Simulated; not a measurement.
Program: an electronic-structure code.

input.yaml

```yaml
crystal:
  periodic: [false, false, false]
  atoms:
    - { symbol: "N", position_ang: [-0.507369, 1.05785, -0.382899] }
    - { symbol: C, position_ang: [0.017143, -0.145615, -0.097081] }
    - { symbol: C, position_ang: [0.824044, -0.913238, 0.561703] }
    - { symbol: S, position_ang: [-0.111461, -1.793063, -0.814029] }
    - { symbol: H, position_ang: [-1.387097, 1.07336, -0.882821] }
    - { symbol: H, position_ang: [-0.377121, 1.799092, 0.295392] }
    - { symbol: H, position_ang: [1.603161, -1.146586, 1.274035] }
basis:
  gaussian: { orbitals: def2-SVP }
hamiltonian:
  xc: pbe0
neb:
  order_check: false
  images: 7
  f_tol: 0.03
  max_iterations: 6
  final_atoms:
    - { symbol: "N", position_ang: [-0.82772511, 1.42627231, -0.1859357] }
    - { symbol: C, position_ang: [-0.1607259, 0.27637347, -0.12660536] }
    - { symbol: C, position_ang: [0.45057673, -0.77720274, -0.02218526] }
    - { symbol: S, position_ang: [1.28680852, -2.23114742, -0.06211958] }
    - { symbol: H, position_ang: [-1.8120141, 1.40340278, -0.4266807] }
    - { symbol: H, position_ang: [-0.33507114, 2.25668936, -0.49416655] }
  initial_path: idpp
```

Command:

```bash
$ dft run input.yaml --threads 1 --pin off --max-ram 2048MiB --backend cpu --events-out ev --progress --plain --runs-dir out
```

Problem. What does the program answer?

Solution. The input was rejected before any iteration.

```
Error: invalid value for `neb.final_atoms`: lists 6 atoms but crystal.atoms has 7 — the final endpoint must contain the same atoms in the same order
```

Timing: the PBE0/def2-SVP path search behind this (7 atoms in its input) lasted 0.03 s of wall time on one thread of Arm Neoverse V1. The host was shared, and the program was a development build.
